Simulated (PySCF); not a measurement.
The first ionisation energy along group 16

All values are computed (PySCF 2.14, energy differences of UHF-based or UKS calculations, no spin-orbit coupling). Values in eV. The last column holds reference values (NIST; (s) semi-empirical, (t) theoretical, else measured). Unmarked ones compare directly (S terms, centres of terms, or small fine structure); those marked * lie between the lowest fine-structure levels and include a spin-orbit shift.

```csv
element,configurations,MP2 (valence and next inner shell),SCS-MP2 (valence and next inner shell),CCSD (valence and next inner shell),PBE0,r2SCAN,MP2 (valence),reference
"O (ANO-RCC-VTZP, spin-free X2C)",[He] 2s2 2p4 → [He] 2s2 2p3,13.295,13.376,13.344,13.833,13.702,13.288,13.608
"Se (ANO-RCC-VTZP, spin-free X2C)",[Ar] 3d10 4s2 4p4 → [Ar] 3d10 4s2 4p3,9.282,9.324,9.379,9.623,9.667,9.227,9.635
"Te (ANO-RCC-VTZP, spin-free X2C)",[Kr] 4d10 5s2 5p4 → [Kr] 4d10 5s2 5p3,8.473,8.490,8.558,8.787,8.785,8.366,8.749
"Po (ANO-RCC-VTZP, spin-free X2C)",[Xe] 4f14 5d10 6s2 6p4 → [Xe] 4f14 5d10 6s2 6p3,8.136,8.136,8.181,8.322,8.289,7.953,8.418 *
```

Question: Fill in the row of S (ANO-RCC-VTZP, spin-free X2C) ([Ne] 3s2 3p4 → [Ne] 3s2 3p3).

Answer: MP2 (valence and next inner shell) 9.959; SCS-MP2 (valence and next inner shell) 10.031; CCSD (valence and next inner shell) 10.073; PBE0 10.385; r2SCAN 10.367; MP2 (valence) 9.956; reference 10.336 (eV).

For Po a determinant mixes LS terms or the coupling is close to jj, so these rows are model values.

"Valence" correlates the outer s and p shells and, in groups 3 to 12 and the f block, the outer d or f shell, open or full, or the next shell where the ion has no valence electron left; the wider scheme adds the next inner shell.
